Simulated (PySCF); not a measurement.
Basis-set dependence of population analyses: `CC(C)(C)N`

C4H11N.
Cartesian coordinates in Å at the PBE0-D3(BJ)/def2-SVP level; atoms count from 1:
```
atom  x, y, z in Å
C1    -0.1888    0.4946   -1.3493
C2    -0.0966   -0.0447    0.0841
C3     0.7833   -1.2930    0.1107
C4     0.4938    1.0253    1.0005
N5    -1.4030   -0.4158    0.6252
H6     0.7998    0.7676   -1.7524
H7    -0.8267    1.3929   -1.3863
H8    -0.6287   -0.2601   -2.0216
H9     0.8388   -1.6966    1.1323
H10    1.8027   -1.0707   -0.2394
H11    0.3688   -2.0785   -0.5426
H12    0.5632    0.6475    2.0310
H13   -0.1421    1.9259    1.0113
H14    1.4970    1.3287    0.6646
H15   -2.0245    0.3922    0.6069
H16   -1.8374   -1.1160    0.0247
```

PBE0 throughout (PySCF), one geometry, spherical d and f functions. Geometry: PBE0-D3(BJ)/def2-SVP; no solvent, vibrations or thermal averaging. Atoms taken as equivalent share a column and are averaged.

Mulliken charges (e):

```
        basis  functions  C1/C3/C4      C2      N5  H6 (×9)  H15/H16
       STO-3G         36    -0.232  +0.102  -0.412   +0.076   +0.163
        6-31G         67    -0.451  +0.031  -0.675   +0.159   +0.284
       6-31G*         92    -0.506  +0.128  -0.741   +0.167   +0.312
     def2-SVP        125    +0.014  -0.317  -0.207   +0.032   +0.096
6-311+G(2d,p)        201    -0.544  +0.390  -0.505   +0.146   +0.215
    def2-TZVP        221    -0.364  +0.128  -0.499   +0.116   +0.209
```

IAO charges (e):

```csv
basis,functions,C1/C3/C4,C2,N5,H6 (×9),H15/H16
STO-3G,36,-0.394,+0.070,-0.437,+0.131,+0.187
6-31G,67,-0.434,+0.151,-0.571,+0.140,+0.233
6-31G*,92,-0.415,+0.161,-0.569,+0.132,+0.231
def2-SVP,125,-0.404,+0.159,-0.560,+0.129,+0.227
"6-311+G(2d,p)",201,-0.427,+0.163,-0.598,+0.137,+0.242
def2-TZVP,221,-0.427,+0.163,-0.594,+0.137,+0.241
```

Some averages cover members that differ in this geometry, most widely: H6 (×9), Mulliken in 6-31G +0.148 to +0.180; C1/C3/C4, Mulliken in 6-311+G(2d,p) -0.562 to -0.534; H6 (×9), Mulliken in 6-31G* +0.159 to +0.185 e.

Question: Which scheme is steadiest as the basis changes?

Answer: Largest range over the bases for any column: IAO 0.16 e, Mulliken 0.71 e. IAO charges move least and Mulliken charges most, counted in e. Without the minimal STO-3G basis the ranges are IAO 0.04, Mulliken 0.71 e.

Question: How much do the charges still move between the two largest bases, 6-311+G(2d,p) and def2-TZVP?

Answer: At most, over all atoms: Mulliken 0.262 e, IAO 0.004 e.

Question: What do the same runs give for the total energy, the frontier levels and the dipole moment?

Answer: 
```
        basis  energy (Eh)  HOMO (eV)  LUMO (eV)  μ (D)
       STO-3G    -210.9539      -3.73       9.61   1.37
        6-31G    -213.4799      -6.30       2.12   1.53
       6-31G*    -213.5342      -6.51       2.20   1.27
     def2-SVP    -213.3892      -6.61       1.45   1.19
6-311+G(2d,p)    -213.6070      -6.92       0.16   1.25
    def2-TZVP    -213.6208      -6.87       0.82   1.21
```

The dipole is fixed by the density alone, so its range of 0.34 D shows that the density itself changes with the basis, not only its division among atoms.

Wall times with 16 atoms in the input: PBE0/STO-3G NMR shielding, 2.9 s; PBE0/6-31G NMR shielding, 5.6 s; PBE0/6-31G* NMR shielding, 7.7 s; PBE0/def2-SVP NMR shielding, 11 s; PBE0/6-311+G(2d,p) NMR shielding, 20 s; PBE0/def2-TZVP NMR shielding, 24 s. They ran on one thread of Arm Neoverse V1. This isn't a like-for-like benchmark. The hosts were shared with other jobs, which can slow a run.
